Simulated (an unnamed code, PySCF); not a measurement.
System: acetone, C$_{3}$H$_{6}$O (charge 0, singlet). SMILES: CC(C)=O
Coordinates optimised at B3LYP-D3(BJ)/def2-TZVP (unnamed code):
```xyz
10

O      0.0064     0.0008     1.3943
C      0.0009     0.0001     0.1856
C     -0.0052     1.2854    -0.6124
C     -0.0004    -1.2861    -0.6109
H      0.0027     2.1413     0.0581
H     -0.0022    -2.1412     0.0607
H     -0.8899     1.3263    -1.2530
H      0.8653     1.3241    -1.2721
H      0.8783    -1.3278    -1.2596
H     -0.8769    -1.3256    -1.2626
```
Charge 0, spin multiplicity 1.

HF/STO-3G beside other levels, property by property. Conventions: open shells spin-unrestricted; atomisation electronic, to ground-state atoms; no spin-orbit coupling; 6-31G* and kin with 6d, 5d where marked; no dispersion term unless named; valence correlation only; non-relativistic. CBS(X,Y): correlation extrapolated as X^-3; Hartree-Fock from the larger set. The bracket is a focal-point correction in the basis named. Ab initio and DFT rows: single points at B3LYP-D3(BJ) geometries (unnamed code), with unscaled harmonic terms from B3LYP/6-31G* at its own minima, enthalpies of formation by atomisation with measured atoms. A UHF reference is markedly spin-contaminated in at least one set, which strains HF and MP2.

Measured values: Active Thermochemical Tables 1.112 (ions: stationary electron), as tabulated in the package chemicals; they hold spin-orbit and core effects, anharmonicity. Coupled cluster (unnamed code) is a level with limits of its own, used here on species with T1 under 0.025 (0.045 for open shells) and stable references: RI-MP2/CBS(cc-pVTZ,cc-pVQZ)+[CCSD(T)-MP2]/cc-pVTZ.

```
property                                                                              HF/STO-3G (unnamed code)  HF/6-31G* (unnamed code)  BP86/def2-SVP (PySCF)  B3LYP/STO-3G (unnamed code)        to compare with
------------------------------------------------------------------------------------  ------------------  ------------------  ---------------------  ---------------------  ---------------------
C-C bond dissociation enthalpy at 298 K, to C[C]=O + [CH3] (CH3) (kcal/mol)                         77.3                60.8                   82.3                   95.3          84.3 measured
proton affinity at O (heteroatom site), enthalpy at 298 K, to CC(C)=[OH+] (kcal/mol)               240.2               197.5                  198.4                  233.9  195.0 coupled cluster
atomisation energy (kcal/mol)                                                                      837.9               718.9                 1013.9                 1111.5  978.0 coupled cluster
enthalpy of formation at 298 K (kcal/mol)                                                           89.7               208.7                  -86.3                 -183.9         -51.6 measured
```

As the rows show:
- C-C bond dissociation enthalpy at 298 K, to C[C]=O + [CH3] (CH3): HF/STO-3G lies 7.0 kcal/mol below the measured value.
- proton affinity at O (heteroatom site), enthalpy at 298 K, to CC(C)=[OH+]: HF/STO-3G lies 45.2 kcal/mol above coupled cluster.
- atomisation energy: HF/STO-3G lies 140.1 kcal/mol below coupled cluster.
- enthalpy of formation at 298 K: HF/STO-3G lies 141.3 kcal/mol above the measured value.

The properties are those with a value to compare with, at most eight drawn at random. No case is left out for the size of its miss. Left out are saddle points of the reference geometry, anions that the best level run finds unbound, excited spin states, species near biochemistry, cases with under five habitual levels, runs that failed or whose electronic state is in doubt, and table entries that another table contradicts.
